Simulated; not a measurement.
**Structure relaxation of ScSiPt**

All numbers below come from DFT PBE, scalar-relativistic, plane waves, PAW. Cutoff 420 eV, Γ-centred k mesh, Gaussian smearing, no spin polarisation in the final step.

ScSiPt was placed on the sites of a reported AlClO cell (Pmmn, No. 59), with Sc in place of Al, Si in place of Cl, Pt in place of O, at a guessed volume.

```
CELL_PARAMETERS angstrom
3.60419 0.00000 0.00000
0.00000 3.61418 0.00000
0.00000 0.00000 7.65766
ATOMIC_POSITIONS crystal
Sc 0.00000 0.50000 0.07000
Sc 0.50000 0.00000 0.93000
Si 0.50000 0.50000 0.30000
Si 0.00000 0.00000 0.70000
Pt 0.50000 0.50000 0.94000
Pt 0.00000 0.00000 0.06000
```

Cell and atoms relax at zero pressure; the relaxation can't lower the symmetry of the start. After a coarse first stage the cell is made exact in the group found at 0.06 Å.

Energies over the elements count from the elements' standard structures at the same level, with no empirical corrections.

(1) What does it relax into?

(2) What are its volume, energy, density and gap?

Results:

(1) It ends in P4/nmm (No. 129). Conventional cell: a = 3.977 Å, c = 6.531 Å. Sc has 4 Sc at 2.81 Å, 4 Pt at 2.83 Å and 4 Si at 2.89 Å; Si has 1 Pt at 2.42 Å, 4 Pt at 2.81 Å and 4 Sc at 2.89 Å; Pt is coordinated by 1 Si at 2.42 Å, 4 Si at 2.81 Å and 4 Sc at 2.83 Å.

Space group P4/nmm:1 (No. 129). a = 3.977 Å, b = 3.977 Å, c = 6.531 Å, α = 90.00°, β = 90.00°, γ = 90.00°
| atom | site | symmetry | x | y | z |
| --- | --- | --- | --- | --- | --- |
| Sc | 2a | -4m2 | 0.0000 | 0.0000 | 0.0000 |
| Si | 2c | 4mm | 0.5000 | 0.0000 | 0.3204 |
| Pt | 2c | 4mm | 0.5000 | 0.0000 | 0.6916 |

(2) The volume per atom is 17.22 Å³, the density is 8.62 g/cm³ and the energy over the elements is -0.61 eV/atom. The gap on the 10×10×6 mesh is 0 eV (a metal).

The final run used a 10×10×6 mesh on its 6-atom cell and 0.10 eV smearing. The k mesh leaves about 4 meV/atom of noise in metals. Spin–orbit coupling is left out. Symmetry constrained the relaxation, so the result can be a saddle point.

Cost: 4 runs of about 6.5 core-minutes in all, on Arm Neoverse V1 (shared hosts).